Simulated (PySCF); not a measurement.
Input for PySCF:
```python
from pyscf import gto, scf, dft

mol = gto.Mole()
mol.atom = '''
    C    -0.01669866   -0.14473260    2.05451619
    C    -0.00572650   -0.05021694    0.70569704
    C     0.00420741    0.03413279   -0.51310411
    C     0.01585773    0.13725248   -1.95067878
    H    -0.94506085   -0.19981979    2.59400011
    H     0.90273351   -0.16585290    2.61141141
    H    -0.00059800    1.18728795   -2.25276024
    H     0.91722312   -0.32377874   -2.35724285
    H    -0.86013765   -0.35645090   -2.37399048
'''
mol.basis = '3-21g'
mol.spin = 1
mol.verbose = 4
mol.build()

mf = dft.ROKS(mol)
mf.xc = 'b3lyp'
mf.kernel()
mf.analyze()
```

**Question.** Give the number of basis functions at the level B3LYP/3-21G (PySCF).

**Answer.** 46

**Question.** What is the computed dipole moment (B3LYP/3-21G)?

**Answer.** 0.91 D

**Question.** Give the nuclear repulsion energy at the level B3LYP/3-21G.

**Answer.** 94.5882 Eh

The dipole moment belongs to the state on which the SCF converged, which isn't shown to be the lowest.
